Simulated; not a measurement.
# How far each method lies from UCCSDT(Q) for Ge–CH2⁺, doublet

Geometry: that of the Ge–CH2, triplet, kept fixed.

```xyz
4

Ge    0.0000    0.0000    0.3308
C     0.0000    0.0000   -1.6265
H     0.0000    0.9089   -2.2295
H     0.0000   -0.9089   -2.2295
```

Basis cc-pVTZ. Correlated methods freeze the noble-gas cores and the filled d shells of p-block atoms, which leaves 9 electrons in 86 orbitals. R marks a restricted (for open shells ROHF) determinant, U an unrestricted one. Active spaces: valence = (9e, 10o) chosen from the atoms' valence shells. No spin–orbit coupling is included, and no scalar relativity.

Full CI isn't at hand for all of this; UCCSDT(Q) serves as the reference, and is uncertain by about the last step of the cluster series. The frozen core follows each run's orbitals, which can shift R against U totals by a few meV for light atoms and by up to 0.1 eV past Ca.

The UHF ⟨S²⟩ is 0.760, the T1 diagnostic (RCCSD) is 0.0174 and the largest doubles amplitude (RCCSD) is 0.066. The T1 diagnostic (UCCSD) is 0.0173.

| level | E − E(UCCSDT(Q)) (mEh) | share of correlation (%) | wall time |
| --- | --- | --- | --- |
| UHF | 243.08 | 1.34 | – |
| UMP2 | 39.15 | 84.11 | – |
| UCCSD | 10.00 | 95.94 | – |
| UCCSD(T) | 1.41 | 99.43 | 6 s (H100) |
| UCCSDT | 0.43 | 99.82 | – |

The correlation energy at UCCSDT(Q), counted from RHF, is -6.704 eV. That run took 12 s on 2 threads of AMD EPYC 7R13 with a shared H100 80 GB, shared host.

Run but not shown, since their state or frozen core can't be matched to the reference's or they repeat it: RHF, RMP2, RCCSD, RCCSD(T), BCCD(T), RCCSDT, RCCSDT(Q), CASSCF (valence space), NEVPT2 (valence space), MRCISD (valence space), MRCISD+Q (valence space).

Times hold each run's SCF and search for its determinant on a shared host, so for small cases they say little of a method's own cost.

Natural occupations of CASSCF (valence space) about the gap: 1.980 1.976 1.973 1.925 0.989 0.053 0.033 0.029 0.021 0.020; effectively unpaired electrons, Σ n²(2−n)², 1.05.
